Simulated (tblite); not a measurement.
# C3H9N (isopropylamine): GFN2-xTB

What is the energy difference between two shapes of C3H9N (isopropylamine) at GFN2-xTB? 

Program for the calculation: tblite 0.8.0.

15 further runs of the same task are left out: 15 set aside as unsound or not needed.

**1. The system as given**

C3H9N has 13 atoms, charge 0, and is taken as a singlet. SMILES: `CC(C)N`. The shape was relaxed beforehand at GFN2-xTB. This is one conformer, not always the lowest.

Bond lengths: C1–C2 1.527 Å, C2–C3 1.527 Å, C2–N4 1.458 Å, C1–H5 1.088 Å, C1–H6 1.087 Å, C1–H7 1.087 Å, C2–H8 1.108 Å, C3–H9 1.087 Å, C3–H10 1.088 Å, C3–H11 1.087 Å, N4–H12 1.014 Å, N4–H13 1.014 Å. Some angles: C1–C2–C3 110.8°, C1–C2–N4 108.5°, C3–C2–N4 108.5°, C1–C2–H8 108.4°, C3–C2–H8 108.4°, N4–C2–H8 112.2°, C2–C1–H5 110.6°, C2–C1–H6 109.5°, C2–C1–H7 110.5°, C2–C3–H9 110.5°.

**2. The harmonic vibrations at GFN2-xTB**

geom.xyz reads:

```xyz
13

C     -0.809378     0.919465    -0.663514
C     -0.093381    -0.327366    -0.150624
C      1.390436    -0.046648     0.072489
N     -0.688265    -0.711370     1.123347
H     -1.860497     0.707723    -0.848114
H     -0.741893     1.708505     0.080433
H     -0.357352     1.263452    -1.590040
H     -0.187932    -1.124736    -0.914678
H      1.856298     0.291315    -0.849390
H      1.902593    -0.944960     0.410855
H      1.504119     0.722059     0.831937
H     -1.675432    -0.913392     1.008395
H     -0.239326    -1.544047     1.488895
```

run.py reads:

```python
# GFN2-xTB harmonic vibrations
import json
import numpy as np
from tblite.interface import Calculator
from tblite.interface import symbols_to_numbers
from ase.data import atomic_masses

symbols = list(map(str, np.loadtxt("geom.xyz", skiprows=2, usecols=0, dtype=str, ndmin=1)))
numbers = np.array(symbols_to_numbers(symbols))
positions = np.loadtxt("geom.xyz", skiprows=2, usecols=(1, 2, 3), ndmin=2) / 0.52917721

tb = Calculator("GFN2-xTB", numbers, positions, charge=0, uhf=0)
tb.set("verbosity", 0)
tb.set("accuracy", 0.01)
wfn = tb.singlepoint()
h = 0.005  # bohr
n = positions.size
H, D = np.zeros((n, n)), np.zeros((n, 3))
for a in range(n):
    g, d = [], []
    for sign in (1, -1):
        x = positions.ravel().copy()
        x[a] += sign * h
        tb.update(x.reshape(-1, 3))
        y = tb.singlepoint()
        g.append(y.get('gradient').ravel())
        d.append(y.get('dipole'))
    H[a], D[a] = (g[0] - g[1]) / (2 * h), (d[0] - d[1]) / (2 * h)
mass = np.repeat(atomic_masses[numbers], 3)
H = (H + H.T) / 2 / np.sqrt(np.outer(mass, mass))
# project out translations and rotations
com = positions - atomic_masses[numbers] @ positions / atomic_masses[numbers].sum()
T = [np.tile(v, len(numbers)) for v in np.eye(3)] + [np.cross(com, v).ravel() for v in np.eye(3)]
U, sv, _ = np.linalg.svd((np.array(T) * np.sqrt(mass)).T)
Q = U[:, (sv > 1e-3 * sv.max()).sum():]
w, V = np.linalg.eigh(Q.T @ H @ Q)
freq = np.sign(w) * np.sqrt(np.abs(w)) * 5140.487
inten = (((Q @ V).T / np.sqrt(mass)) @ D) ** 2
inten = inten.sum(axis=1) * 974.88
print(f"E = {wfn.get('energy'):.8f} Eh, max gradient {np.abs(wfn.get('gradient')).max():.2e} Eh/bohr")
print("mode   frequency/cm^-1   IR/(km/mol)")
for i, (v, s) in enumerate(zip(freq, inten), 1):
    print(f"{i:4d} {v:14.2f} {s:14.3f}")
zpe = freq[freq > 0].sum() / 2 / 219474.63
print(f"imaginary modes: {(freq < -10).sum()}, zero-point energy {zpe:.6f} Eh = {zpe * 627.5095:.4f} kcal/mol")
out = {k: np.asarray(wfn.get(k)).tolist() for k in ("energy", "gradient", "charges", "dipole", "orbital-energies", "orbital-occupations")}
out.update(symbols=symbols, positions=(positions * 0.529177210903).tolist(), frequencies=freq.tolist(), intensities=inten.tolist(), zpe=zpe)
json.dump(out, open("results.json", "w"))
```

Launch:

```console
python run.py
```

What it wrote:

```text
E = -13.92081758 Eh, max gradient 2.77e-05 Eh/bohr
mode   frequency/cm^-1   IR/(km/mol)
   1         181.33          3.265
   2         224.87          0.592
   3         259.21         47.390
   4         362.36          0.741
   5         384.26          0.381
   6         463.16         11.389
   7         872.62          2.193
   8         911.91        107.236
   9         940.44          0.976
  10         973.62          0.398
  11        1010.75         13.574
  12        1037.49          0.001
  13        1168.76         67.938
  14        1197.31         18.768
  15        1225.07          3.158
  16        1335.42         39.155
  17        1350.89         18.023
  18        1400.58         10.524
  19        1410.64          7.541
  20        1485.31          0.653
  21        1492.76          0.378
  22        1494.24          0.992
  23        1503.72          4.222
  24        1564.85         25.442
  25        2760.38        142.029
  26        3026.08         54.532
  27        3028.74         22.266
  28        3039.04          7.227
  29        3043.79         69.280
  30        3047.91          4.487
  31        3051.47         51.390
  32        3391.30         14.053
  33        3421.31         14.532
imaginary modes: 0, zero-point energy 0.118605 Eh = 74.4258 kcal/mol
```

It took 0.32 s on 1 thread of Arm Neoverse V2, shared host.

**3. The distorted shape: energy and forces at GFN2-xTB**

molecule.xyz reads:

```xyz
13

C     -0.873347     0.521385    -1.028570
C     -0.154897    -0.713175    -0.516810
C      1.321373    -0.442465    -0.294250
N     -0.755827    -1.116915     0.749300
H     -1.936517     0.321075    -1.189950
H     -0.789207     1.333165    -0.301540
H     -0.449057     0.855235    -1.978210
H     -0.241897    -1.498405    -1.287460
H      1.807023    -0.135335    -1.223290
H      1.835803    -1.335635     0.071950
H      1.514500     0.745560     0.818970
H     -1.738277    -1.330135     0.624880
H     -0.312207    -1.956535     1.102010
```

xtb_job.py reads:

```python
import json
import numpy as np
from tblite.interface import Calculator
from tblite.interface import symbols_to_numbers

symbols = list(map(str, np.loadtxt("molecule.xyz", skiprows=2, usecols=0, dtype=str, ndmin=1)))
numbers = np.array(symbols_to_numbers(symbols))
positions = np.loadtxt("molecule.xyz", skiprows=2, usecols=(1, 2, 3), ndmin=2) / 0.5291772

calculator = Calculator("GFN2-xTB", numbers, positions, charge=0, uhf=0)
calculator.set("accuracy", 0.1)
calculator.add("spin-polarization", 1.0)
res = calculator.singlepoint()

print(f"total energy: {res.get('energy') * 2625.4996:.8f} kJ/mol")
eps = np.atleast_2d(res.get("orbital-energies")) * 27.211386
occ = np.atleast_2d(res.get("orbital-occupations"))
filled = occ.sum(axis=0) if eps.shape[0] == 1 else occ[0]
homo = np.nonzero(filled > 0.5)[0].max()
print(f"HOMO {eps[0, homo]:.4f} eV")
if homo + 1 < eps.shape[1]:
    print(f"LUMO {eps[0, homo + 1]:.4f} eV, gap {eps[0, homo + 1] - eps[0, homo]:.4f} eV")
mu = res.get("dipole") * 2.541746
print(f"dipole: {np.linalg.norm(mu):.4f} D, components " + " ".join(f"{c:.4f}" for c in mu))
q = res.get("charges")
g = res.get("gradient")
print("atom     charge      dE/dx        dE/dy        dE/dz   (Eh/bohr)")
for i, s in enumerate(symbols):
    print(f"{s:<2}{i + 1:<3} {q[i]:9.4f} {g[i, 0]:12.7f} {g[i, 1]:12.7f} {g[i, 2]:12.7f}")
print(f"gradient norm {np.linalg.norm(g):.6f} Eh/bohr")
out = {k: np.asarray(res.get(k)).tolist() for k in ("energy", "gradient", "charges", "dipole", "orbital-energies", "orbital-occupations")}
out.update(symbols=symbols, positions=(positions * 0.529177210903).tolist())
json.dump(out, open("results.json", "w"))
```

Launch:

```console
python xtb_job.py
```

What it wrote:

```text
------------------------------------------------------------
  cycle        total energy    energy error   density error
------------------------------------------------------------
      1     -13.81343016010  -1.3987955E+01   8.2184654E-02
      2     -13.84744201817  -3.4011858E-02   3.7370731E-02
      3     -13.84943813347  -1.9961153E-03   1.4467231E-02
      4     -13.84985143204  -4.1329856E-04   6.1344015E-03
      5     -13.85000753306  -1.5610103E-04   1.4668590E-03
      6     -13.85002349298  -1.5959911E-05   7.1391959E-04
      7     -13.85002420455  -7.1156988E-07   1.8154292E-04
      8     -13.85002441163  -2.0707942E-07   6.1844907E-05
      9     -13.85002443996  -2.8335386E-08   1.3873518E-05
     10     -13.85002444107  -1.1089529E-09   4.0837507E-06
     11     -13.85002444108  -1.4981794E-11   6.9974859E-07
------------------------------------------------------------

 total:                                   0.004 sec
total energy: -36363.23363006 kJ/mol
HOMO -9.8852 eV
LUMO -5.5294 eV, gap 4.3558 eV
dipole: 1.9672 D, components -0.4108 -1.4500 -1.2643
atom     charge      dE/dx        dE/dy        dE/dz   (Eh/bohr)
C 1     -0.1103    0.0053932   -0.0085833    0.0031233
C 2      0.0720   -0.0040159   -0.0070926   -0.0114468
C 3     -0.0616   -0.0095537   -0.0373224   -0.0347937
N 4     -0.3426    0.0009275    0.0013519    0.0014786
H 5      0.0352   -0.0029389    0.0004677   -0.0009259
H 6      0.0542   -0.0005727    0.0036994    0.0021013
H 7      0.0360    0.0001573    0.0011939   -0.0030823
H 8      0.0060   -0.0022055    0.0032251    0.0021741
H 9      0.0412    0.0015924   -0.0074492   -0.0088125
H 10     0.0401    0.0017650   -0.0096980   -0.0066109
H 11    -0.0402    0.0093481    0.0610757    0.0573336
H 12     0.1355    0.0019722   -0.0009879    0.0004521
H 13     0.1344   -0.0018690    0.0001197   -0.0009911
gradient norm 0.102272 Eh/bohr
```

Wall time 0.12 s (1 thread of Arm Neoverse V2, shared host).

**4. Results**

Level: GFN2-xTB.

```
                                 quantity         value
                first shape: total energy  -13.92082 Eh
               first shape: dipole moment        1.23 D
                 first shape: HOMO energy      -9.81 eV
                 first shape: LUMO energy       1.32 eV
               first shape: HOMO–LUMO gap      11.12 eV
    first shape: largest force on an atom    0.001 eV/Å
  first shape: lowest harmonic wavenumber      181 cm⁻¹
 first shape: highest harmonic wavenumber     3421 cm⁻¹
           first shape: zero-point energy  311.4 kJ/mol
            distorted shape: total energy  -13.85002 Eh
           distorted shape: dipole moment        1.97 D
             distorted shape: HOMO energy      -9.89 eV
             distorted shape: LUMO energy      -5.53 eV
           distorted shape: HOMO–LUMO gap       4.36 eV
distorted shape: largest force on an atom    4.334 eV/Å
   energy change with the atoms displaced      1.926 eV
```

In words: With the atoms displaced the energy rises by 1.93 eV (44 kcal/mol). All 33 modes (first shape) are real, so the shape is a minimum at this level. Mulliken charges (first shape) run from -0.35 on N4 to +0.13 on H13. Mulliken charges (distorted shape) run from -0.34 on N4 to +0.14 on H12.
